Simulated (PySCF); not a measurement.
Frontier levels across methods

Compound: C4H8O.
SMILES with atom numbers: `[CH3:1][CH:2]([CH3:3])[CH:4]=[O:5]` (hydrogens: H6, H7, H8 on C1; H9 on C2; H10, H11, H12 on C3; H13 on C4)

Geometry (PBE0-D3(BJ)/def2-SVP, Å), atoms numbered from 1 in this order:
```
atom  x, y, z in Å
C1     0.5111    1.3094   -0.2305
C2     0.2114   -0.0740    0.3177
C3    -1.2836   -0.3771    0.4206
C4     0.8917   -1.1566   -0.4852
O5     1.5937   -0.9703   -1.4418
H6     0.1197    1.4138   -1.2540
H7     0.0508    2.0881    0.3955
H8     1.5939    1.4924   -0.2775
H9     0.6397   -0.1727    1.3358
H10   -1.7688   -0.2906   -0.5647
H11   -1.4696   -1.3938    0.8014
H12   -1.7778    0.3310    1.1018
H13    0.6879   -2.1997   -0.1191
```

Basis pcSseg-2 throughout (PySCF), one geometry. Geometry: PBE0-D3(BJ)/def2-SVP, one conformer, isolated molecule.

Task: How do the orbital energies, the gap and the dipole change with the method?

Result: 
```tsv
method	kind	HOMO (eV)	LUMO (eV)	gap (eV)	μ (D)	SCF cycles
OPBE	GGA	-5.74	-1.76	3.98	2.65	16
BLYP	GGA	-5.76	-1.80	3.96	2.71	15
PBE	GGA	-5.82	-1.91	3.91	2.69	15
B97-D	GGA	-5.85	-1.80	4.05	2.71	15
BP86	GGA	-5.93	-1.98	3.95	2.71	15
LDA	LDA	-5.96	-2.17	3.79	2.78	15
KT2	GGA	-5.99	-1.85	4.14	2.69	15
KT3	GGA	-6.00	-1.83	4.17	2.66	15
B97-2	global hybrid	-7.10	-0.79	6.31	2.81	13
B3LYP	global hybrid	-7.17	-1.02	6.15	2.82	14
PBE0	global hybrid	-7.38	-0.72	6.65	2.82	14
mPW1PW91	global hybrid	-7.41	-0.73	6.68	2.83	14
CAM-B3LYP	range-separated hybrid	-8.86	0.43	9.29	2.89	13
BHandHLYP	global hybrid	-8.92	0.44	9.36	2.98	13
wB97X-D	range-separated hybrid	-9.28	1.16	10.45	2.86	14
LC-wPBE	range-separated hybrid	-10.13	1.70	11.83	2.89	13
HF	Hartree–Fock	-11.30	2.45	13.75	3.17	11
```

The HOMO spans 5.56 eV, from OPBE down to HF, and the gap runs from 3.79 eV (LDA) to 13.75 eV (HF). Over the methods OPBE (0 %), BLYP (0 %), PBE (0 %), B97-D (0 %), BP86 (0 %), LDA (0 %), KT2 (0 %), KT3 (0 %), B97-2 (21 %), B3LYP (20 %), PBE0 (25 %), mPW1PW91 (25 %), BHandHLYP (50 %), HF (100 %), a straight line through the gap against the share of exact exchange rises by 1.00 eV for each 10 % (correlation coefficient 0.998). The dipole ranges from 2.65 D (OPBE) to 3.17 D (HF). This basis has no diffuse functions.

The vertical ΔSCF ionisation energy at CAM-B3LYP/def2-SVPD is 9.93 eV; −ε(HOMO) comes closest to it with LC-wPBE (10.13 eV).

Cost: 18 timed runs behind this (inputs of 13 atoms) took 17 to 95 s of wall time each (median 45 s), on one thread of Intel Xeon Platinum 8488C (where recorded). Of these: HF/pcSseg-2 NMR shielding, 17 s; PBE0/pcSseg-2 NMR shielding, 32 s; BLYP/pcSseg-2 NMR shielding, 44 s; PBE/pcSseg-2 NMR shielding, 45 s; BHandHLYP/pcSseg-2 NMR shielding, 73 s; LC-wPBE/pcSseg-2 NMR shielding, 95 s. Each time covers all that its run computed. Some hosts were shared, so the times are rough.
